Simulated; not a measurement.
From input file to script: C₃H₆O₃, SMILES CC(O)(O)C=O.

```yaml
crystal:
  periodic: [false, false, false]
  atoms:
    - { symbol: C, position_ang: [-0.0899, -0.3401, -1.3463] }
    - { symbol: C, position_ang: [0.231, -0.1301, 0.1037] }
    - { symbol: O, position_ang: [1.5471, 0.2918, 0.1738] }
    - { symbol: O, position_ang: [0.2044, -1.3674, 0.7488] }
    - { symbol: C, position_ang: [-0.6708, 0.9195, 0.7356] }
    - { symbol: O, position_ang: [-1.2859, 0.7328, 1.7983] }
    - { symbol: H, position_ang: [0.5331, -1.0377, -1.835] }
    - { symbol: H, position_ang: [0.0161, 0.6603, -1.9181] }
    - { symbol: H, position_ang: [-1.1689, -0.6218, -1.4244] }
    - { symbol: H, position_ang: [1.8345, 0.1407, 1.138] }
    - { symbol: H, position_ang: [-0.373, -1.214, 1.6017] }
    - { symbol: H, position_ang: [-0.7008, 1.9107, 0.2578] }
basis:
  gaussian:
    orbitals: "6-31G*"
hamiltonian:
  xc: b3lyp
output:
  orbitals: {}
  forces: true
```

The script, `energy.py`:
```python
"""Single point of C3H6O3."""

from dataclasses import dataclass
from pathlib import Path

import dft as az
from ase import Atoms
import numpy as np
import pandas as pd


@dataclass(frozen=True)
class Settings:
    basis_set: str = "6-31G*"
    xc: str = "b3lyp"


opts = Settings()


def main() -> None:
    atoms = Atoms(["C", "C", "O", "O", "C", "O", "H", "H", "H", "H", "H", "H"], positions=[
        (-0.0899, -0.3401, -1.3463),
        (0.231, -0.1301, 0.1037),
        (1.5471, 0.2918, 0.1738),
        (0.2044, -1.3674, 0.7488),
        (-0.6708, 0.9195, 0.7356),
        (-1.2859, 0.7328, 1.7983),
        (0.5331, -1.0377, -1.835),
        (0.0161, 0.6603, -1.9181),
        (-1.1689, -0.6218, -1.4244),
        (1.8345, 0.1407, 1.138),
        (-0.373, -1.214, 1.6017),
        (-0.7008, 1.9107, 0.2578),
    ])
    molecule = az.Crystal.molecule_from_ase(atoms)

    calc = (
        molecule.calculation()
        .basis(gaussian=opts.basis_set)
        .functional(opts.xc)
        .forces()  # minus the gradient of the free energy
        .orbitals()
    )
    out = calc.run(threads=1, runs_dir="runs")
    report = out.report

    print(f"E = {report['free_energy_ev']:.6f} eV = {report['free_energy_ev'] / 27.211386246:.7f} Ha")
    print("converged:", report["converged"], " doubts:", report["published_state_doubts"] or "none")

    symbols = [site.symbol for site in molecule.cartesian_sites]
    forces = np.array(report["forces_ev_ang"])
    print("largest force", round(float(np.linalg.norm(forces, axis=1).max()), 4), "eV/A, rms", round(float(np.sqrt((forces ** 2).mean())), 4))

    charges = report["charge_distribution"]
    table = pd.DataFrame({"atom": symbols, "mulliken": charges["mulliken_charges_e"], "lowdin": charges["lowdin_charges_e"]})
    print(table.round(3).to_string())
    print("dipole (e A):", np.round(charges["dipole_moment_e_ang"], 4) + 0.0)

    lines = Path(report["orbitals_path"]).read_text().splitlines()
    field_of = lambda key: [line.split("=")[1].strip() for line in lines if line.startswith(key)]
    orbitals = [(27.211386 * float(e), s, float(n)) for e, s, n in zip(field_of("Ene="), field_of("Spin="), field_of("Occup="))]
    homo = max(e for e, _, n in orbitals if n > 0.5)
    lumo = min(e for e, _, n in orbitals if n < 0.5)
    print(f"HOMO {homo:.3f} eV, LUMO {lumo:.3f} eV, gap {lumo - homo:.3f} eV")


if __name__ == "__main__":
    main()
```

```console
$ python energy.py
E = -9348.738992 eV = -343.5598212 Ha
converged: True  doubts: none
largest force 3.7215 eV/A, rms 1.3145
   atom  mulliken  lowdin
0     C    -0.458  -0.305
1     C     0.453  -0.221
2     O    -0.587  -0.217
3     O    -0.629  -0.230
4     C     0.222  -0.054
5     O    -0.409  -0.077
6     H     0.192   0.137
7     H     0.138   0.123
8     H     0.153   0.129
9     H     0.387   0.300
10    H     0.392   0.299
11    H     0.147   0.117
dipole (e A): [-0.0146  0.1699 -0.0623]
HOMO -7.288 eV, LUMO -1.625 eV, gap 5.662 eV
```

What to keep in mind:
- Total energies depend on the basis set; only differences at equal settings carry meaning.
- The geometry is a force-field or estimated start, not a minimum of this method, and the basis set is short of its limit.
- The Löwdin charges here are taken after orthogonalising the functions within each atom; they differ from plain Löwdin charges, and their signs can be unphysical.
- b3lyp holds the VWN-RPA fit, as in Gaussian; the form of ORCA and Turbomole is b3lyp5.
- Levels such as HOMO and LUMO are orbital energies: with these approximate functionals they aren't the ionisation energy and electron affinity, and their gap isn't the fundamental gap.
- Wall time of the script: 4.9 s on 1 thread of Arm Neoverse V2, with other jobs on the host, peak memory 0.31 GiB.

(Lines on the test bed's own set-up are left out of the output.)
